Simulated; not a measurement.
Input file:

```yaml
crystal:
  periodic: [false, false, false]
  atoms:
    - {symbol: Sb, position_ang: [0.000000, 0.000000, 0.000000]}
    - {symbol: H, position_ang: [0.000000, 0.000000, 3.421000]}
basis:
  gaussian: {orbitals: def2-mTZVP}
total_charge: 1
magnetization: {spin_polarized: false, initial_magnetization: 3}
correlation: {method: fic_mrcisd_q, electrons: outside_noble_gas, active_space: {window: {electrons: 3, orbitals: 7}, states: [{multiplicity: 4, weights: [1, 0.5, 1, 0.5]}]}}
scf: {lower_state_search: full}
```

```sh
$ dft run in.yaml --threads 1 --pin off --events-out ev --progress --plain --max-ram 2393MiB
```

Log:

```
759 factors; integrals over basis functions are off by at most 1.9e-7 eV
mean field evaluation 1: about -6513.4047 eV, gradient 9.3e0 eV
mean field evaluation 2: about -6513.4070 eV, gradient 9.3e0 eV
mean field evaluation 4: about -6515.9269 eV, gradient 2.2e0 eV
mean field evaluation 8: about -6516.0117 eV, gradient 2.5e-1 eV
mean field evaluation 16: about -6515.9007 eV, gradient 2.9e-4 eV
mean field evaluation 32: about -6515.9520 eV, gradient 1.6e0 eV
mean field evaluation 64: about -6516.0138 eV, gradient 5.6e-2 eV
mean field evaluation 96: about -6515.9007 eV, gradient 2.1e-6 eV
mean field evaluation 128: about -6515.9007 eV, gradient 1.8e-3 eV
mean field -6516.01393908 eV, -239.4590955482 hartree, gradient 5.2e-6 eV, S^2 3.750000; 13 other end points of the search recorded, 0 dependent functions left out
reference -6516.01393908 eV, -239.4590955482 hartree; 13, 10 occupied and 26, 29 virtual orbitals, 759 factors
state -6516.02712329 eV, -239.4595800591 hartree
state -6515.93919760 eV, -239.4563488495 hartree
state -6515.93919760 eV, -239.4563488495 hartree
state -6510.94357261 eV, -239.2727630172 hartree
contracted CI cycle   1: correlation 0.00000000 eV, 0.0000000000 hartree, residual 7.64e0 eV
...
state -6516.02712329 eV, -239.4595800591 hartree; corrected -6517.61838182 eV, -239.5180577316 hartree
...
state -6515.93919760 eV, -239.4563488495 hartree; corrected -6517.50097762 eV, -239.5137432068 hartree
state -6515.93919760 eV, -239.4563488495 hartree; corrected -6517.50097762 eV, -239.5137432068 hartree
...
contracted CI cycle   9: correlation -1.89316673 eV, -0.0695725940 hartree, residual 1.32e-2 eV
contracted CI cycle  10: correlation -1.89317001 eV, -0.0695727148 hartree, residual 4.67e-3 eV
contracted CI cycle  11: correlation -1.89317045 eV, -0.0695727307 hartree, residual 1.68e-3 eV
contracted CI cycle  12: correlation -1.89317052 eV, -0.0695727335 hartree, residual 6.65e-4 eV
contracted CI cycle  13: correlation -1.89317054 eV, -0.0695727343 hartree, residual 4.68e-4 eV
contracted CI cycle  14: correlation -1.89317055 eV, -0.0695727346 hartree, residual 3.60e-4 eV
contracted CI cycle  15: correlation -1.89317056 eV, -0.0695727348 hartree, residual 2.32e-4 eV
contracted CI cycle  16: correlation -1.89317056 eV, -0.0695727348 hartree, residual 9.93e-5 eV
contracted CI cycle  17: correlation -1.89317056 eV, -0.0695727348 hartree, residual 4.19e-5 eV
contracted CI cycle  18: correlation -1.89317056 eV, -0.0695727349 hartree, residual 1.33e-5 eV
state -6510.94357261 eV, -239.2727630172 hartree; corrected -6513.24938960 eV, -239.3575002287 hartree
an earlier search ended where averaged states of different weights were degenerate, so these states were given the mean of their weights and the orbitals were optimised with it
Total energy: -6516.83151435 eV, -239.4891408854 hartree
```

The total printed last is the weighted mean of the 4 states, 0.787 eV above the lowest of them, and is no single state's energy.

Ran on 1 thread of Arm Neoverse V2, shared host: 4 s wall, 0.21 GiB peak host memory.
